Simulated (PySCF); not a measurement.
Species: C4H7ClO.
Atom-mapped SMILES: `[Cl:1][CH2:2][C@H:3]1[CH2:4][CH2:5][O:6]1` (hydrogens: H7, H8 on C2; H9 on C3; H10, H11 on C4; H12, H13 on C5)

Method: core-valence-separated Tamm–Dancoff BHandHLYP/aug-pcX-1 (pcseg-1 on H, def2-SVPD on Cl) in PySCF, non-relativistic, gas phase, PBE0-D3(BJ)/def2-SVP geometry.

Computed carbon K-edge spectrum, Gaussian lines of 0.6 eV full width, highest printed point 100; it ends one width below the last computed root. BHandHLYP without relativity tends to put these K edges a few eV too low, so spacings mean more than positions.

(photon energy (eV), absorption): (284.1, 1), (284.2, 2), (284.3, 5), (284.4, 10), (284.5, 20), (284.6, 33), (284.7, 46), (284.8, 56), (284.9, 58), (285.0, 52), (285.1, 40), (285.2, 26), (285.3, 16), (285.4, 10), (285.5, 9), (285.6, 11), (285.7, 16), (285.8, 23), (285.9, 31), (286.0, 41), (286.1, 52), (286.2, 64), (286.3, 78), (286.4, 89), (286.5, 96), (286.6, 95), (286.7, 86), (286.8, 74), (286.9, 62), (287.0, 56), (287.1, 59), (287.2, 69), (287.3, 82), (287.4, 94), (287.5, 100), (287.6, 98), (287.7, 88)

Task: Where are the maxima, and which lines make them up?

Result: 3 maxima:
- 284.9 eV: C2 (sp3 C–Cl carbon), 284.87 eV, f = 0.068, 100 % of the height at the exact maximum
- 286.5 eV: C5 (sp3 carbon bound to oxygen), 286.49 eV, f = 0.044, 39 % of the height at the exact maximum; C3 (sp3 carbon bound to oxygen), 286.68 eV, f = 0.046, 35 % of the height at the exact maximum
- 287.5 eV: C2 (sp3 C–Cl carbon), 287.64 eV, f = 0.035, 28 % of the height at the exact maximum; C5 (sp3 carbon bound to oxygen), 287.44 eV, f = 0.030, 24 % of the height at the exact maximum; C3 (sp3 carbon bound to oxygen), 287.50 eV, f = 0.025, 21 % of the height at the exact maximum

Further lines of some strength in the range: C4, 285.85 eV, f = 0.015; C4, 286.15 eV, f = 0.024; C4, 286.33 eV, f = 0.013; C4, 286.61 eV, f = 0.010; C5, 287.10 eV, f = 0.010.

Roots within 0.03 eV on the same or equivalent atoms count as one line; shares under 12 % aren't listed.

Vibrational structure and lifetime widths aren't in the curve. The ionisation threshold wasn't computed; near and above it a finite basis only mimics Rydberg series and continuum.

Conformer computed: `[Cl:1][CH2:2][C@H:3]1[CH2:4][CH2:5][O:6]1`: Cl1–C2–C3–C4 71°.

One conformer stands for the species.

Run time: the PySCF run behind this (13 atoms in its input) needed 17 s of wall time on one thread of Intel Xeon Platinum 8488C, with a peak memory of 0.92 GiB. The host was shared with other jobs, which can slow a run.
